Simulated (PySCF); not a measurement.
Spectrum to structure. Method: TDDFT PBE0/def2-SVPD, vertical, gas phase, core orbitals frozen in the response in PySCF 2.14.0, density-fitted response routines. Geometries: GFN2-xTB, one conformer each.

```
state  E (eV)  λ (nm)       f
   S1    5.71   217.1  0.0000
   S2    6.08   204.0  0.0046
   S3    6.82   181.9  0.0044
   S4    6.92   179.1   0.037
   S5    6.94   178.6   0.022
   S6    7.25   171.0   0.055
```

Triplets computed (Tamm–Dancoff): 4.43, 5.58 eV.

Task: Which structure fits? All have the formula C5H11N.
A. `C(=C)CCCN`
B. `C=C(C)CNC`
C. `C/C=C/CCN`

Result: B. Its S1, at 5.71 eV, is the lowest among the candidates; the nearest of the others has S1 at 6.14 eV. S1 is HOMO→LUMO (98%). Löwdin shares by element: HOMO nitrogen 59%, carbon 19% or more, hydrogen 5% or more (atoms not listed hold the other 17%); LUMO carbon 64% or more, hydrogen 6% or more (atoms not listed hold the other 30%). At the same level the other candidates give, for their lowest levels:
- `C/C=C/CCN`: 6.14 eV (f 0.013); 6.35 eV (f 0.134); 6.72 eV (f 0.013); 6.86 eV (f 0.007); 7.14 eV (f 0.032); T1 4.38 eV; HOMO -6.60, LUMO 0.58 eV
- `C=CCCCN`: 6.22 eV (f 0.066); 6.45 eV (f 0.050); 7.03 eV (f 0.013); 7.12 eV (f 0.006); 7.14 eV (f 0.034); T1 4.46 eV; HOMO -6.80, LUMO 0.36 eV

The values belong to the conformer `[CH2:1]=[C:2]([CH3:3])[CH2:4][NH:5][CH3:6]`: C1–C2–C4–N5 -118°, C2–C4–N5–C6 180°.

Time and hardware: 3 timed runs behind this (TDDFT PBE0/def2-SVPD; inputs of 17 atoms) took 26 to 75 s of wall time each, on one thread of Arm Neoverse V1 or Intel Xeon Platinum 8488C (where recorded). Some hosts were shared with other jobs.
